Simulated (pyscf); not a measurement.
Elementary routes open to O=CH–OH + SiH₄ in the gas phase (singlet surface):
A. HO–CH₂–O–SiH₃ (H–Si broken; C–H, O–Si formed)
B. O=CH–O–SiH₃ + H₂, Si bonding to the carbonyl O (H–O, H–Si broken; O–Si, H–H formed)
C. HO–SiH₃ + H₂C=O (C–O, H–Si broken; O–Si, C–H formed)
D. O=CH–O–SiH₃ + H₂, Si bonding to the hydroxyl O (H–O, H–Si broken; O–Si, H–H formed)

PySCF, gas phase, ωB97X-D3(BJ)/def2-SVP geometries.

Question: Rank the routes by free-energy barrier at 1200 K, lowest first, for ωB97M-D3(BJ)/def2-TZVP energies (ideal gas, 1 atm, RRHO with modes under 100 cm⁻¹ raised to 100, one conformer, R ln 2 for chiral ones without a mode under 150 cm⁻¹).

Answer: B (68.4 kcal/mol), D (79.5 kcal/mol), A (81.8 kcal/mol), C (87.1 kcal/mol)

Route B is the fastest of these, ahead of the next by 11.0 kcal/mol. The most stable products are those of C (ΔG = -15.9 kcal/mol), whose barrier is 18.7 kcal/mol higher: the kinetic and the thermodynamic product differ. At 298 K B is still the fastest. A: On the product side the descent ends in a point that may be a rotor saddle (no frequency run), 2.1 kcal/mol over the lowest minimum found and 62.5 kcal/mol under the saddle at ωB97X-D3(BJ)/def2-TZVP. C: On the product side the descent ends in a complex (not fully relaxed), 5.6 kcal/mol under the separated species and 61.6 kcal/mol under the saddle at ωB97X-D3(BJ)/def2-TZVP. Only these routes are compared; each barrier is that of the saddle found, and lower ones may exist.
